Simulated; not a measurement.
in.yaml

```yaml
crystal:
  periodic: [false, false, false]
  atoms:
    - {symbol: Ga, position_ang: [0.000000, 0.014415, 1.238887]}
    - {symbol: As, position_ang: [0.000000, -0.033499, -1.189827]}
    - {symbol: H, position_ang: [0.000000, 1.367489, 2.035604]}
    - {symbol: H, position_ang: [0.000000, -1.366169, 1.989099]}
    - {symbol: H, position_ang: [0.000000, 1.491546, -1.281680]}
basis:
  gaussian: {orbitals: cc-pVDZ, point_charges: [{charge: 0.50, position_ang: [3.131, -0.347, -0.848]}]}
correlation: {method: sc_nevpt2, electrons: outside_noble_gas, active_space: {window: {electrons: 5, orbitals: 5}}}
scf: {lower_state_search: off}
magnetization: {spin_polarized: true, initial_magnetization: 3}
```

```sh
$ dft run in.yaml --threads 1 --pin off --events-out ev --progress --plain --max-ram 2393MiB
```

Task: What does the program do with this input?

Result: Refused. The input was made wrong on purpose (active space on unrestricted orbitals), so the run isn't a sound calculation of what was asked.
```
Error: invalid value for `correlation.active_space`: it starts from restricted Hartree–Fock orbitals; set hamiltonian.xc: hf without magnetization.spin_polarized
```

Timing: the calculation behind this (5 atoms in its input) lasted 0.03 s of wall time on one thread of Arm Neoverse V1. The host was shared, so the time is rough. The program was a development build.
